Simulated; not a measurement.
Compare A (`COCOC=O`) with its isomer B (`C1OCOCO1`).

Program: an electronic-structure code. Geometries: PBE0-D4/def2-TZVP. ΔE: electronic, gas phase. CCSD(T)/CBS is the MP2 limit (def2-TZVPP, def2-QZVPP) plus CCSD(T) − MP2 in def2-TZVPP, frozen cores. DFT in def2-TZVPP. B3LYP here is the variant with VWN-RPA as its local correlation; programs differ in this. One conformer a species, not always the lowest.

(1) Which is lower in electronic energy at CCSD(T)/CBS, and by how much? (Estimate.)

(2) Give E(B) − E(A) in kJ/mol with PBE-D4, B2PLYP, PBE0-D4, MP2/def2-TZVPP, r2SCAN-D4, B3LYP, CCSD(T)/def2-TZVPP. (An estimate is asked.)

Largest T1 diagnostic: 0.014.

## Answers

(1) The calculation gave: A, by 56.3 kJ/mol.

(2) Computed: PBE-D4 69.7, B2PLYP 73.2, PBE0-D4 54.2, MP2/def2-TZVPP 60.8, r2SCAN-D4 66.1, B3LYP 78.4, CCSD(T)/def2-TZVPP 57.8. None reverses the order clearly.

From PBE to PBE0 (25 % exact exchange), in def2-TZVPP and without D4, E(B) − E(A) moves by −16.2 kJ/mol. In def2-TZVPP, CCSD(T) changes the Hartree–Fock value by −9.8 kJ/mol (the triples alone add +2.4 kJ/mol) and MP2 changes it by −6.8 kJ/mol.

Wall-clock times of runs on species here (12 atoms): PBE-D4/def2-TZVPP single point (2 runs), 2.5 to 3.8 s each on 2 to 4 threads; PBE0-D4/def2-TZVP vibrational analysis, 3.2 min on 4 threads. The processor was AMD EPYC 7R13 (where recorded). Some hosts were shared, and the program was a development build.
